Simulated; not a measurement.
**CH₄AlCl (built from SMILES [CH3][AlH][Cl]): search for a transition state**

Is there a first-order saddle for this 1,1-elimination, which should form C2–H3 and break Al1–C2, Al1–H3, and which two structures does it connect?

The runs use an electronic-structure code, Gaussian basis; PBE0-D4, def2-SVP first, then def2-TZVP.

114 further runs of the same task are left out: 114 set aside as unsound or not needed.

## 1. Where the work starts

The guess: 7 atoms, charge 0, spin multiplicity 1.

Atoms are counted from 1 here; the program's logs count them from 0.

Bond lengths: Al1–H3 1.540 Å, Al1–Cl4 2.067 Å, C2–H5 1.106 Å, C2–H6 1.108 Å, C2–H7 1.093 Å. Angles: H3–Al1–Cl4 150.6°, H5–C2–H6 107.7°, H5–C2–H7 109.9°, H6–C2–H7 110.0°.

Geometry (Å):

```
atom    x (Å)    y (Å)    z (Å)
 Al1  -0.2602  -1.1377   0.5993
  C2   0.1255   0.9386  -0.6147
  H3  -0.9524  -0.4100  -0.5679
 Cl4  -0.2016  -2.6727   1.9830
  H5   1.0024   0.2751  -0.7334
  H6  -0.0137   1.1231   0.4685
  H7   0.3000   1.8836  -1.1348
```

Distances that are to change: C2–H3 1.73 Å, Al1–C2 2.44 Å, Al1–H3 1.54 Å.

## 2. Relaxing the guess with the reacting distances held

Input file hold/in.yaml:

```yaml
crystal:
  periodic: [false, false, false]
  atoms:
    - {symbol: Al, position_ang: [-0.260200, -1.137700, 0.599300]}
    - {symbol: C, position_ang: [0.125500, 0.938600, -0.614700]}
    - {symbol: H, position_ang: [-0.952400, -0.410000, -0.567900]}
    - {symbol: Cl, position_ang: [-0.201600, -2.672700, 1.983000]}
    - {symbol: H, position_ang: [1.002400, 0.275100, -0.733400]}
    - {symbol: H, position_ang: [-0.013700, 1.123100, 0.468500]}
    - {symbol: H, position_ang: [0.300000, 1.883600, -1.134800]}
basis:
  gaussian: {orbitals: def2-SVP}
hamiltonian: {xc: pbe0, dispersion: d4}
relax: {f_tol: 0.04, max_steps: 150, escape_saddle: false, constraints: [{distance: [1, 2]}, {distance: [0, 1]}, {distance: [0, 2]}]}
```

Command:

```bash
> dft run in.yaml --threads 2 --pin off --events-out ev --progress --plain --max-ram 4352MiB
```

After this run come: Force constants to start from; Saddle search in the small basis; Saddle search in triple zeta; Checking the order of the point; Relaxing after a step of 0.30 Å one way along the mode; Relaxing after a step of 0.30 Å the other way along the mode.

Before running it: what results should come out? Wanted: imaginary mode; barrier from the start side; barrier from the end side; energy of the step; pairs that change; zero-point energy at the saddle.

As calculated:

| quantity | value |
| --- | --- |
| imaginary mode | 1456i cm⁻¹ |
| barrier from the start side | 329.4 kJ/mol |
| barrier from the end side | 280.7 kJ/mol |
| energy of the step | +48.7 kJ/mol |
| pairs that change | C2–H3 formed, Al1–C2 broken, Al1–H3 broken |
| zero-point energy at the saddle | 1.107 eV |

In words: The point has a single imaginary mode (1456i cm⁻¹), as a transition state must. Going downhill both ways gives the intended start and end. At PBE0-D4/def2-TZVP the electronic barrier is 329.4 kJ/mol, about 133 kT at 298 K, and the step runs 48.7 kJ/mol uphill. With so stiff a mode tunnelling counts: Wigner's rough correction is a factor of 3.1 at 298 K.

Run times: 122 of the runs behind this (inputs of 2 to 7 atoms) took 0.15 to 95 s of wall time each (median 2.8 s), on 2 threads of Arm Neoverse N1. Among them: PBE0-D4/def2-SVP (5 runs, 7 atoms), 1.3 to 51 s each; PBE0-D4/def2-TZVP relaxation (2 runs, 2 to 5 atoms), 1.9 to 3.3 s each; PBE0-D4/def2-TZVP (2 runs, 7 atoms), 40 to 61 s each; PBE0-D4/def2-TZVP vibrational analysis (5 runs, 2 to 7 atoms), 6 to 95 s each. This isn't a like-for-like benchmark. The hosts were shared, so the times are rough. The program was a development build.
